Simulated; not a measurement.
Species: C$_{7}$H$_{13}$ (charge 0, doublet). It need not be the lowest isomer of its formula. SMILES: C[C@@H]1[CH][C@H](C)CC1
Geometry from a B3LYP-D3(BJ)/def2-TZVP optimisation:
```xyz
20

C     -2.2520    -0.2549    -0.9793
C     -1.2348    -0.2365     0.1614
C     -0.6110     1.1467     0.4399
C      0.7312     0.8282     1.1110
C      1.2358    -0.4430     0.3862
C      2.1713    -0.1190    -0.7933
C     -0.0342    -1.1001    -0.0515
H     -2.6473    -1.2599    -1.1398
H     -1.7891     0.0773    -1.9113
H     -3.0948     0.4057    -0.7630
H     -1.7598    -0.5641     1.0755
H     -1.2531     1.7860     1.0473
H     -0.4454     1.6608    -0.5115
H      0.5689     0.6067     2.1689
H      1.4439     1.6526     1.0556
H      1.7973    -1.0839     1.0770
H      3.0970     0.3396    -0.4368
H      1.6938     0.5716    -1.4913
H      2.4307    -1.0239    -1.3457
H     -0.0800    -2.0970    -0.4709
```
Charge 0, spin multiplicity 2.


Wanted: enthalpy of formation at 298 K (from the atomisation energy, B3LYP-D3(BJ)/def2-TZVP harmonic zero-point and thermal terms from the program, and the atoms' enthalpies of formation in the G2/97 table; no spin-orbit terms, and no core term in the frozen-core levels), in kJ/mol. Valence correlation only, unless marked. Open shells are spin-unrestricted. No spin-orbit coupling. Non-relativistic. The coupled-cluster limit lacks core correlation, which all-electron functionals hold. Basis-set limits of correlation are two-point, X^-3; Hartree-Fock from the larger set. The bracket is a focal-point correction in the basis named.

```tsv
level	program	enthalpy of formation at 298 K (kJ/mol)
HF/6-31G	unnamed code	2245.9
HF/6-31G*	unnamed code	2013.3
B3LYP-D4/def2-TZVPD	unnamed code + dftd4	62.1
PBE0/STO-3G	unnamed code	-1662.7
```

Task: What does RI-MP2/CBS(cc-pVTZ,cc-pVQZ)+[CCSD(T)-MP2]/cc-pVTZ give?

Result: 66.9 kJ/mol
